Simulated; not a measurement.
Program: an electronic-structure code.

Input file:

```yaml
crystal:
  periodic: [false, false, false]
  atoms:
    - { symbol: B, position_ang: [-1.137088, 0.268872, -0.933959] }
    - { symbol: C, position_ang: [-0.042099, -0.016853, 0.111859] }
    - { symbol: S, position_ang: [1.66112, -0.041412, -0.555316] }
    - { symbol: H, position_ang: [-2.325224, 0.334411, -0.733391] }
    - { symbol: H, position_ang: [-0.300076, -0.983185, 0.591645] }
    - { symbol: H, position_ang: [-0.151064, 0.747544, 0.908338] }
    - { symbol: H, position_ang: [-0.987088, 0.368872, -0.933959] }
magnetization:
  spin_polarized: true
  initial_magnetization: 1
basis:
  gaussian: { orbitals: def2-SVP }
hamiltonian:
  xc: r2scan
  dispersion: d4
neb:
  order_check: false
  images: 3
  f_tol: 0.05
  max_iterations: 8
  initial_path: idpp
  climbing: false
  final_atoms:
    - { symbol: B, position_ang: [-0.81866388, 0.1491975, -0.91433254] }
    - { symbol: C, position_ang: [-0.05875107, 0.03372469, 0.4177934] }
    - { symbol: S, position_ang: [1.77833268, 0.0767126, 0.40705554] }
    - { symbol: H, position_ang: [-2.01304736, 0.24549904, -1.06365399] }
    - { symbol: H, position_ang: [-0.4252168, -0.90880935, 0.88122419] }
    - { symbol: H, position_ang: [-0.39585099, 0.8285963, 1.10996654] }
    - { symbol: H, position_ang: [1.93318642, -0.42492079, -0.83805314] }
```

Command:

```bash
$ dft run input.yaml --threads 2 --pin off --max-ram 3072MiB --backend cpu --events-out ev --progress --plain --runs-dir out
```

Problem. Is this a sound run?

Solution. The last atom was typed 0.18 Å from the first. The program accepted the input, but its numbers aren't properties of this system. The run ended unconverged.

```
WARN: NEB end point (image 0): max|allowed force component| = 1.388e3 eV/Å (the criterion of neb.relax_end_points is 1.000e-2). That is over neb.f_tol: it is no minimum, so the barrier can be far off. Relax it first
NEB end point (image 4): max|allowed force component| = 6.918e-3 eV/Å (the criterion of neb.relax_end_points is 1.000e-2)
NEB iter   1: max|band force component| = 1.061e1 eV/Å  barrier→ = 0.0000 eV  barrier← = 200.7455 eV  Δτ_max = 0.2000 Å  (826 SCF iters)
NEB iter   2: max|band force component| = 2.215e0 eV/Å  barrier→ = 0.0000 eV  barrier← = 200.7455 eV  Δτ_max = 0.2000 Å  (138 SCF iters)
NEB iter   3: max|band force component| = 4.116e0 eV/Å  barrier→ = 0.0000 eV  barrier← = 200.7455 eV  Δτ_max = 0.0977 Å  (134 SCF iters)
NEB iter   4: max|band force component| = 9.255e-1 eV/Å  barrier→ = 0.0000 eV  barrier← = 200.7455 eV  Δτ_max = 0.1007 Å  (130 SCF iters)
NEB iter   5: max|band force component| = 4.005e-1 eV/Å  barrier→ = 0.0000 eV  barrier← = 200.7455 eV  Δτ_max = 0.1977 Å  (119 SCF iters)
NEB iter   6: max|band force component| = 7.889e-1 eV/Å  barrier→ = 0.0000 eV  barrier← = 200.7455 eV  Δτ_max = 0.1003 Å  (127 SCF iters)
NEB iter   7: max|band force component| = 6.168e-1 eV/Å  barrier→ = 0.0000 eV  barrier← = 200.7455 eV  Δτ_max = 0.1006 Å  (119 SCF iters)
NEB iter   8: max|band force component| = 3.495e-1 eV/Å  barrier→ = 0.0000 eV  barrier← = 200.7455 eV  Δτ_max = 0.1000 Å  (113 SCF iters)
Error: NEB band did not converge after 8 iterations: max|band force component| = 3.50e-1 eV/Å (threshold 5.0e-2); raise `neb.max_iterations` in a new run, which can start from the last band evaluated (`neb.initial_path`, with `crystal.atoms` and `neb.final_atoms` set to its first and last images), …
```

The r2SCAN-D4/def2-SVP path search behind this (7 atoms in its input) lasted 73 s of wall time on 2 threads of Intel Xeon Platinum 8488C (Sapphire Rapids), with a peak memory of 0.21 GiB. The host was shared, and the program was a development build.
